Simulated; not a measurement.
Spin states of SiH4, started from a rough parent molecule geometry. Each multiplicity (1, 3) was relaxed separately, from its own r2SCANh/def2-TZVP geometry; that of the singlet:

```xyz
5

Si     0.0000     0.0000     0.0000
H     -0.1741     1.2246    -0.8144
H     -0.7551     0.1379     1.2665
H      1.4373    -0.1927     0.3006
H     -0.5080    -1.1698    -0.7528
```

Charge 0. Energies are electronic, without zero-point terms. Runs at multiplicity 5 are not shown (unconverged, doubtful or too high), so this orders the listed states alone. The multiplicity alone is fixed; the spatial state is the one that the search reached.

Results with frozen-core CCSD(T)/def2-TZVP (restricted for the singlet, unrestricted otherwise):

| state | ΔE (kcal/mol) | <S²> of the reference | point group | bonding | Hessian |
|---|---|---|---|---|---|
| singlet | 0.0 | 0.00 | Td | same bonds, tetrahedral | minimum |
| triplet | 93.6 | 2.00 | Cs | separated H3Si + H (closest contact H···H 3.9 Å), [H].[SiH3] | shallow minimum of a very loose contact (lowest mode 29 cm⁻¹) |

- singlet: distances Si1–H2 1.481 Å, Si1–H3 1.481 Å, Si1–H4 1.481 Å, Si1–H5 1.481 Å; angles at Si1 109, 109, 109, 109, 109, 109°.
- triplet: distances Si1–H3 1.482 Å, Si1–H4 1.482 Å, Si1–H5 1.482 Å; angles at Si1 111, 111, 111°.

triplet: Which piece holds the spin is not read from the run.
triplet: Distances between the pieces and their soft modes are only loosely converged.
